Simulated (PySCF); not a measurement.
Input file for PySCF: U-B3LYP/6-31G* on N2, a point of a bond scan (R = 1.200 Å).

```python
from pyscf import gto, scf, dft, mp
from pyscf.data.elements import chemcore

mol = gto.M(
    atom='''
    N    -0.00000000   -0.00000000   -0.54544860
    N     0.00000000    0.00000000    0.65453832
    ''',
    basis='6-31g*',
    cart=True,
    charge=0, spin=0, verbose=3, max_memory=1800)
mf = dft.UKS(mol, xc='b3lyp')
mf.conv_tol = 1e-8
mf.max_cycle = 100
mf.init_guess_breaksym = True
mf.kernel()
if not mf.converged:
    mf = mf.newton().run(mf.mo_coeff, mf.mo_occ)
for _ in range(4):
    mo, _, stable, _ = mf.stability(return_status=True)
    if stable:
        break
    mf.kernel(mf.make_rdm1(mo, mf.mo_occ))
```

The log:

```
converged SCF energy = -109.50366577634  <S^2> = 3.6148862e-13  2S+1 = 1
<class 'pyscf.dft.uks.UKS'> wavefunction is stable in the internal stability analysis
```

The run converged.

Cost: about 5 core-seconds (a rough figure).
